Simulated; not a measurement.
Results of LDA (PAW) for solid ammonia.

Settings: plane-wave cutoff 520 eV, 8×8×8 k mesh, Fermi–Dirac smearing 0.01 eV, scalar-relativistic PAW data made under PBE.

On both sides of the equilibrium volume: at 6.485 Å³/atom the pressure is 0.28 GPa and the direct gap at Γ 4.644 eV; at 6.750 Å³/atom they are -0.33 GPa and 4.494 eV. The fitted bulk modulus is 15.4 GPa.

Task: Work out the volume deformation potential of this gap and its pressure coefficient, in two ways.

Result: a_V = dE_g/d ln V = (4.494 − 4.644)/ln(6.750/6.485) = -3.75 eV. Since dP = −B d ln V, dE_g/dP = −a_V/B = 244 meV/GPa. Straight from the pressures: (4.644 − 4.494)/(0.28 − (-0.33)) = 246 meV/GPa. At this level and over this range the gap at Γ widens under pressure.

Note: the bulk modulus comes from volumes at which shape and atoms were relaxed.
